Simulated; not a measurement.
Reaction (formal exchange of groups at a C–O bond): `NCOCF` + `NCN` → `NCC(N)N` + `OCF`

Isolated molecules relaxed with PBE0-D4/def2-TZVP; ΔE leaves out vibrations. CCSD(T)/CBS adds triple-zeta CCSD(T) − MP2 to the extrapolated MP2 energy (def2 sets, frozen cores). DFT in def2-TZVPP. One conformer a species, not always the lowest.

`NCOCF`:

Z-matrix (Å, degrees):
```
C
O 1 1.440
N 1 1.411 2 111.7
H 1 1.093 2 108.8 3 -121.1
H 1 1.098 2 107.9 3 121.0
C 2 1.361 1 114.2 3 -172.0
H 3 1.011 1 111.8 2 58.2
H 3 1.011 1 111.7 2 -63.9
F 6 1.386 2 111.4 1 -72.1
H 6 1.091 2 108.0 1 170.0
H 6 1.099 2 112.3 1 46.6
```

`NCN`:

```xyz
9

N    -0.641    0.596   -1.016
C     0.372   -0.156   -0.322
N     0.002   -0.515    1.043
H    -1.539    0.142   -0.896
H    -0.725    1.529   -0.631
H     1.305    0.420   -0.388
H     0.539   -1.092   -0.862
H     0.633   -1.215    1.417
H     0.055    0.291    1.655
```

`NCC(N)N`:

```xyz
14

N    -1.055   -1.456   -1.028
C    -0.185   -0.302   -1.025
C     0.339    0.108    0.351
N    -0.783    0.404    1.212
N     1.220    1.257    0.192
H    -0.532   -2.290   -0.788
H    -1.746   -1.331   -0.294
H    -0.724    0.557   -1.442
H     0.661   -0.491   -1.695
H     0.845   -0.767    0.793
H    -0.506    0.444    2.184
H    -1.158    1.314    0.963
H     1.680    1.484    1.066
H     1.945    1.070   -0.490
```

`OCF`:

```xyz
6

O     0.816   -0.667    0.244
C    -0.337   -0.001   -0.076
F    -0.149    0.821   -1.169
H     1.450   -0.044    0.612
H    -0.698    0.643    0.735
H    -1.081   -0.752   -0.347
```

| level | ΔE (kJ/mol) | difference from CCSD(T)/CBS |
| --- | --- | --- |
| r2SCAN-D4 | -23.6 | 8.0 |
| PBE0-D4 | -27.0 | 4.6 |
| ωB97X-V | -24.2 | 7.4 |
| ωB97M-V | -27.5 | 4.1 |
| B2PLYP | -21.7 | 9.9 |
| PBE | -20.0 | 11.6 |
| r2SCAN | -22.6 | 9.0 |
| PBE0 | -23.9 | 7.7 |
| HF/def2-TZVPP | -15.2 | 16.4 |
| MP2/def2-TZVPP | -34.0 | -2.4 |
| CCSD/def2-TZVPP | -28.5 | 3.1 |
| CCSD(T)/def2-TZVPP | -29.5 | 2.1 |
| MP2/def2-QZVPP | -35.2 | -3.6 |
| HF/CBS(def2) | -15.0 | 16.6 |
| MP2/CBS(def2) | -36.1 | -4.5 |
| CCSD/CBS(def2) | -30.6 | 1.0 |
| CCSD(T)/CBS | -31.6 | 0 |

Largest T1 diagnostic among the species: 0.011.

The D4 term adds −5.7 kJ/mol with B3LYP and −3.1 kJ/mol with PBE0; it sums over pairs of atoms, weighted by their polarisabilities, and B3LYP, whose exchange is more repulsive, gets the larger term. In def2-TZVPP, CCSD(T) changes the Hartree–Fock value by −14.3 kJ/mol (the triples alone add −1.0 kJ/mol) and MP2 changes it by −18.9 kJ/mol. From PBE to PBE0 (25 % exact exchange), in def2-TZVPP and without D4, ΔE moves by −4.0 kJ/mol.

B3LYP here is the variant with VWN-RPA as its local correlation; programs differ in this.

CCSD(T)/CBS has its own doubt, a few kJ/mol and more with outer-core shells, so smaller differences from it don't rank the levels.

Wall times of runs on species here (6 to 14 atoms): PBE0-D4/def2-TZVPP single point (4 runs), 0.9 to 3.3 s each on 2 to 4 threads; B97M-V/def2-TZVPP single point (2 runs), 2.7 to 7.5 s each on 2 threads; wB97X-V/def2-TZVPP single point (4 runs), 2.6 to 9 s each on 2 to 4 threads; MP2/def2-QZVPP single point (4 runs), 4.3 to 39 s each on 2 to 4 threads; PBE0-D4/def2-TZVP relaxation (4 runs), 6.5 to 32 s each on 2 to 4 threads; CCSD(T)/def2-TZVPP single point (4 runs), 7.5 s to 5.1 min each on 2 to 4 threads. They ran on Arm Neoverse V1 or Intel Xeon at 2.6 GHz (where recorded). Some hosts were shared, and the program was a development build.
